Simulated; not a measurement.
The input, for the program:

```yaml
crystal:
  periodic: [false, false, false]
  atoms:
    - {symbol: Ge, position_ang: [0.044632, 0.000543, 0.782809]}
    - {symbol: Al, position_ang: [-0.120242, 0.008917, -1.868693]}
    - {symbol: H, position_ang: [-1.169612, -0.023509, -0.522033]}
    - {symbol: H, position_ang: [1.165477, -0.078774, -0.503819]}
    - {symbol: H, position_ang: [-0.063570, -1.500616, -2.692692]}
    - {symbol: H, position_ang: [0.069956, 1.325060, -2.673726]}
basis:
  gaussian: {orbitals: STO-3G}
magnetization: {spin_polarized: true, initial_magnetization: 1}
hamiltonian: {pseudopotentials: {relativity: none}}
correlation: {method: bccd, electrons: all}
```

```sh
$ dft run in.yaml --threads 1 --pin off --events-out ev --progress --plain --max-ram 2393MiB
```

The program prints:

```
319 factors; integrals over basis functions are off by at most 4.8e-5 eV
mean field evaluation 1: about -62393.6233 eV, gradient 1.0e1 eV
mean field evaluation 2: about -62393.6290 eV, gradient 1.0e1 eV
mean field evaluation 4: about -62394.6597 eV, gradient 7.1e-1 eV
mean field evaluation 8: about -62394.6679 eV, gradient 1.6e-6 eV
mean field evaluation 16: about -62391.4397 eV, gradient 2.1e-1 eV
mean field evaluation 32: about -62391.3187 eV, gradient 2.4e0 eV
mean field -62394.66790333 eV, -2292.9617528224 hartree, gradient 9.9e-6 eV, S^2 0.754802; 1 other end points of the search recorded, 0 dependent functions left out
determinant -62394.66790333 eV, -2292.9617528224 hartree, with singles and doubles -62397.45610754 eV, -2293.0642174375 hartree
determinant -62391.44159698 eV, -2292.8431882509 hartree, with singles and doubles -62394.48499353 eV, -2292.9550310111 hartree
reference -62394.66790333 eV, -2292.9617528224 hartree; 25, 24 occupied and 6, 7 virtual orbitals, 319 factors
second order -2.03823558 eV of doubles, -0.00000000 eV of singles
cycle   1  -2.78788142 eV  change    3.2e-4 eV  update   3.6e-3
cycle   2  -2.78677429 eV  change    1.1e-3 eV  update   6.9e-4
cycle   3  -2.78632970 eV  change    4.4e-4 eV  update   3.9e-4
cycle   4  -2.78605842 eV  change    2.7e-4 eV  update   2.5e-4
cycle   5  -2.78612743 eV  change   -6.9e-5 eV  update   1.1e-4
cycle   6  -2.78620462 eV  change   -7.7e-5 eV  update   4.4e-5
cycle   7  -2.78623237 eV  change   -2.8e-5 eV  update   2.5e-5
Total energy: -62397.45413570 eV, -2293.0641449736 hartree
```

Ran on 1 thread of Arm Neoverse V1, shared host: 2.8 s wall, 0.15 GiB peak host memory.
